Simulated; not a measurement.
Basis-set extrapolation for `C/C(Cl)=C\O` (PBE0-D4/def2-TZVP geometry, frozen core). Multiplicity 1, RHF reference.

|  | def2-TZVPP | def2-QZVPP |
| --- | --- | --- |
| HF | -650.938821 | -650.960373 |
| MP2 correlation | -0.925009 | -0.995954 |
| CCSD(T) correlation | -1.005461 | not run |

Energies in hartree. Use E(X) = E(∞) + A·exp(−7.88·√X) for Hartree–Fock and E(X) = E(∞) + B·X^(−2.97) for correlation, with X = 3 and 4, and add CCSD(T) minus MP2 of the smaller set to the MP2 limit.

What is the CCSD(T) energy at the basis-set limit?

HF limit: -650.960373 + (-0.021552) × 0.13774 = -650.96334. MP2 limit: -0.995954 + (-0.070945) × 0.74074 = -1.04851. Higher-order term: -1.005461 − (-0.925009) = -0.08045. Total: -652.09230 hartree, 388.6 kJ/mol below CCSD(T)/def2-TZVPP.

Wall times of runs on this molecule (10 atoms): PBE0-D4/def2-TZVPP single point, 2.3 s; PBE0-D4/def2-TZVP vibrational analysis, 2 min. They ran on 4 threads of Intel Xeon Platinum 8259CL. The hosts were shared with other jobs. The program was a development build.
